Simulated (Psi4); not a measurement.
# C2H5O− (SMILES CC[O-]) at B3LYP/6-31G(d) (Cartesian functions)

What is the energy change on altering one bond length of C2H5O− at B3LYP/6-31G* (Cartesian functions)? 

The results are computed with Psi4 1.11.

2 further runs of the same task are left out: 2 set aside as unsound or not needed. Runs told in other sessions of the task aren't counted.

## (1) The molecule

The species is C2H5O− (8 atoms), meant as a singlet with charge -1. As SMILES, `CC[O-]`. Geometry: relaxed at PBE0-D4/def2-TZVPD.

Bond lengths: C1–C2 1.548 Å, C2–O3 1.325 Å, C1–H4 1.103 Å, C1–H5 1.097 Å, C1–H6 1.097 Å, C2–H7 1.138 Å, C2–H8 1.138 Å. Some angles: C1–C2–O3 114.4°, C1–C2–H7 104.5°, C1–C2–H8 104.5°, O3–C2–H7 114.8°, O3–C2–H8 114.8°, C2–C1–H4 112.2°, C2–C1–H5 109.5°, C2–C1–H6 109.5°, H7–C2–H8 102.5°, H4–C1–H5 108.9°.

## (2) The energy at B3LYP/6-31G(d) (Cartesian functions)

Input file calc.in:

```
memory 2.2 GB

molecule {
  -1 1
  C
  C 1 1.547856
  O 2 1.325261 1 114.36665
  H 1 1.103057 2 112.16064 3 -179.99715
  H 1 1.096849 4 108.9262 2 121.44085
  H 1 1.096864 5 107.61883 4 -117.94662
  H 2 1.137865 3 114.78954 1 120.81478
  H 2 1.137871 7 102.46358 3 -125.10481
  units angstrom
  symmetry c1
}

set globals {
  basis 6-31G*
  puream false
  e_convergence 1e-09
  d_convergence 1e-08
  scf_type pk
  dft_radial_points 99
  dft_spherical_points 590
}

result, w = energy('b3lyp', return_wfn=True)
oeprop(w, 'MULLIKEN_CHARGES', 'LOWDIN_CHARGES', 'WIBERG_LOWDIN_INDICES')
print_variables()
```

Command:

```sh
$ psi4 -i calc.in -o calc.out -n 1
```

calc.out:

```text
[...]
  Running in c1 symmetry.
[...]
  Nuclear repulsion =   74.411631103541069
[...]
  Multiplicity = 1
[...]
  Nalpha       = 13
  Nbeta        = 13
[...]
    Number of basis functions: 55
[...]
   @RKS iter   1:  -153.96065394929363   -1.85953e-01   1.70933e-02 ADIIS/DIIS
[...]
   @RKS iter  12:  -154.39646011094203   -1.44951e-12   2.43412e-09 DIIS
[...]
    Orbital Energies [Eh]
    ---------------------
    Doubly Occupied:
       1A    -18.764873     2A     -9.974813     3A     -9.962746
       4A     -0.653729     5A     -0.496788     6A     -0.340167
       7A     -0.220159     8A     -0.202554     9A     -0.142236
      10A     -0.126387    11A     -0.079940    12A      0.073965
      13A      0.076742
[...]
  @RKS Final Energy:  -154.39646011094203
   => Energetics <=
    Nuclear Repulsion Energy =             74.4116311035410689
    One-Electron Energy =                -363.4431301124182596
    Two-Electron Energy =                 152.0939031980712457
    DFT Exchange-Correlation Energy =     -17.4588643001361064
    Empirical Dispersion Energy =           0.0000000000000000
    VV10 Nonlocal Energy =                  0.0000000000000000
    Total Energy =                       -154.3964601109420300
[...]
 Multipole Moments:
 ------------------------------------------------------------------------------------
     Multipole            Electronic (a.u.)      Nuclear  (a.u.)        Total (a.u.)
 ------------------------------------------------------------------------------------
 L = 1.  Multiply by 2.5417464519 to convert [e a0] to [Debye]
 Dipole X            :         -0.0000237            0.0000095           -0.0000142
 Dipole Y            :         -2.4692780            3.0551012            0.5858232
 Dipole Z            :          2.3428450           -3.3214956           -0.9786507
 Magnitude           :                                                    1.1405902
[...]
  Mulliken Charges: (a.u.)
   Center  Symbol    Alpha    Beta     Spin     Total
       1     C     3.20003  3.20003  0.00000 -0.40006
       2     C     2.92851  2.92851  0.00000  0.14297
       3     O     4.37736  4.37736  0.00000 -0.75472
       4     H     0.49038  0.49038  0.00000  0.01924
       5     H     0.46358  0.46358  0.00000  0.07284
       6     H     0.46358  0.46358  0.00000  0.07284
       7     H     0.53828  0.53828  0.00000 -0.07655
       8     H     0.53828  0.53828  0.00000 -0.07656
   Total alpha = 13.00000, Total beta = 13.00000, Total charge = -1.00000
[...]
```

Wall time 9.3 s (1 thread of Intel Xeon 6975P-C (Granite Rapids), shared host); peak memory 0.92 GiB.

## (3) The distorted shape: energy and gradient at B3LYP/6-31G(d) (Cartesian functions)

Input file c2h5o.xyz:

```xyz
8
C2H5O
C     -1.157672     1.495955    -0.673964
C      0.455590    -0.573780     0.261950
O      1.696460    -0.210870     0.553250
H     -2.180752     1.154235    -0.904764
H     -0.713592     1.926575    -1.579744
H     -1.209682     2.290575     0.080346
H      0.369470    -1.383990    -0.532330
H     -0.127780    -1.019260     1.131420
```

Input file run.py:

```python
import psi4

psi4.set_memory('2200 MB')
psi4.set_num_threads(1)
psi4.core.set_output_file('c2h5o.out', False)

with open('c2h5o.xyz') as f:
    atoms = ''.join(f.readlines()[2:])
m = psi4.geometry('-1 1\n' + atoms + 'symmetry c1')

psi4.set_options({
    'basis': '6-31G*',
    'puream': False,
    'e_convergence': 1e-09,
    'd_convergence': 1e-08,
    'scf_type': 'pk',
    'dft_radial_points': 99,
    'dft_spherical_points': 590,
})

e, wfn = psi4.gradient('B3LYP', molecule=m, return_wfn=True)
psi4.oeprop(wfn, 'MULLIKEN_CHARGES', 'DIPOLE', 'MAYER_INDICES')
print('gradient / Eh bohr^-1')
print(e.np.round(6))
print(f'energy = {wfn.energy():.10f} Eh')
```

Command:

```sh
$ python run.py
```

c2h5o.out (excerpt; [...] marks lines left out):

```text
[...]
  Running in c1 symmetry.
[...]
  Nuclear repulsion =   61.494023695761577
[...]
  Multiplicity = 1
[...]
  Nalpha       = 13
  Nbeta        = 13
[...]
    Number of basis functions: 55
[...]
   @RKS iter   1:  -153.92733890901022   -6.34919e-01   1.59588e-02 ADIIS/DIIS
[...]
   @RKS iter  12:  -154.31633456482183   -1.70530e-13   1.10790e-09 DIIS
[...]
  @RKS Final Energy:  -154.31633456482183
   => Energetics <=
    Nuclear Repulsion Energy =             61.4940236957615767
    One-Electron Energy =                -336.8398492072943213
    Two-Electron Energy =                 138.3267367763928348
    DFT Exchange-Correlation Energy =     -17.2972458296819376
    Empirical Dispersion Energy =           0.0000000000000000
    VV10 Nonlocal Energy =                  0.0000000000000000
    Total Energy =                       -154.3163345648218296
[...]
  -Total Gradient:
     Atom            X                  Y                   Z
    ------   -----------------  -----------------  -----------------
       1       -0.005851512272     0.016435404270    -0.005360284306
       2       -0.075132139944     0.018267593668    -0.026460586349
       3        0.069897209620     0.008150656562     0.019102920918
       4       -0.000494970303     0.000712389154    -0.000303804196
       5       -0.002868117024     0.002468545535     0.002243458296
       6       -0.000955145426     0.001070838080    -0.004154255336
       7        0.007184454153    -0.023166798814     0.009214576276
       8        0.008228023192    -0.023934553540     0.005719413325
[...]
 Multipole Moments:
 ------------------------------------------------------------------------------------
     Multipole            Electronic (a.u.)      Nuclear  (a.u.)        Total (a.u.)
[...]
  Mulliken Charges: (a.u.)
   Center  Symbol    Alpha    Beta     Spin     Total
       1     C     3.30353  3.30353  0.00000 -0.60706
       2     C     2.96016  2.96016  0.00000  0.07967
       3     O     4.29230  4.29230  0.00000 -0.58459
       4     H     0.49023  0.49023  0.00000  0.01955
       5     H     0.48185  0.48185  0.00000  0.03631
       6     H     0.48185  0.48185  0.00000  0.03630
       7     H     0.49504  0.49504  0.00000  0.00991
       8     H     0.49504  0.49504  0.00000  0.00991
   Total alpha = 13.00000, Total beta = 13.00000, Total charge = -1.00000
[...]
```

On the terminal:

```text
gradient / Eh bohr^-1
[[-0.005852  0.016435 -0.00536 ]
 [-0.075132  0.018268 -0.026461]
 [ 0.069897  0.008151  0.019103]
 [-0.000495  0.000712 -0.000304]
 [-0.002868  0.002469  0.002243]
 [-0.000955  0.001071 -0.004154]
 [ 0.007184 -0.023167  0.009215]
 [ 0.008228 -0.023935  0.005719]]
energy = -154.3163345648 Eh
```

Wall time 11 s (1 thread of Intel Xeon 6975P-C (Granite Rapids), shared host); peak memory 0.83 GiB.

## (4) Results

At B3LYP/6-31G* (Cartesian functions):

| quantity | value |
| --- | --- |
| first shape: total energy | -154.39646 Eh |
| first shape: HOMO energy | 2.09 eV |
| first shape: LUMO energy | 8.18 eV |
| first shape: HOMO–LUMO gap (to an unbound level, set by the basis) | 6.09 eV |
| distorted shape: total energy | -154.31633 Eh |
| distorted shape: HOMO energy | 1.35 eV |
| distorted shape: LUMO energy | 5.01 eV |
| distorted shape: HOMO–LUMO gap (to an unbound level, set by the basis) | 3.66 eV |
| distorted shape: largest force on an atom | 4.202 eV/Å |
| energy change with the C1–C2 bond stretched from 1.548 to 2.786 Å | 2.180 eV |

With the C1–C2 bond stretched from 1.548 to 2.786 Å the energy rises by 2.18 eV (210 kJ/mol). The first shape isn't relaxed at this level, so the change isn't measured from a minimum. The HOMO (first shape) lies at positive energy, 2.09 eV, from the functional's self-interaction, a short basis or an electron that isn't bound; only total energies against the neutral tell. Mulliken charges (distorted shape) run from -0.61 on C1 to +0.08 on C2. The HOMO (distorted shape) lies at positive energy, 1.35 eV, from the functional's self-interaction, a short basis or an electron that isn't bound; only total energies against the neutral tell.
